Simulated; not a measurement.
Two isomers of C2H3FO2: A = `O=COCF`, B = `OC(O)=CF`.

Gas-phase electronic energies from the program, PBE0-D4/def2-TZVP geometries. CCSD(T)/CBS is the MP2 limit (def2-TZVPP, def2-QZVPP) plus CCSD(T) − MP2 in def2-TZVPP, frozen cores. This one scheme is used for every species. Functionals use def2-TZVPP. B3LYP here is the variant with VWN-RPA as its local correlation; programs differ in this. One conformer a species, not always the lowest.

(1) Which isomer does CCSD(T)/CBS put lower? Give the gap. (Best estimate.)

(2) Give E(B) − E(A) in kJ/mol with PBE-D4, B3LYP-D4, ωB97M-V, B3LYP, B2PLYP, CCSD/def2-TZVPP, CCSD(T)/def2-TZVPP. (Best estimate.)

Largest T1 diagnostic: 0.015.

Answers

(1) The program gave: A, by 76.5 kJ/mol.

(2) Computed: PBE-D4 74.5, B3LYP-D4 79.3, ωB97M-V 76.3, B3LYP 79.6, B2PLYP 85.5, CCSD/def2-TZVPP 83.7, CCSD(T)/def2-TZVPP 84.5. None reverses the order clearly.

In def2-TZVPP, CCSD(T) changes the Hartree–Fock value by −12.7 kJ/mol (the triples alone add +0.9 kJ/mol) and MP2 changes it by −10.3 kJ/mol.

Wall times of runs on species here (8 atoms): PBE-D4/def2-TZVPP single point (2 runs), 1.4 to 1.8 s each; PBE0-D4/def2-TZVP vibrational analysis, 64 s. They ran on 2 threads of AMD EPYC 7R13 or Intel Xeon Platinum 8581C. The hosts were shared, and the program was a development build.
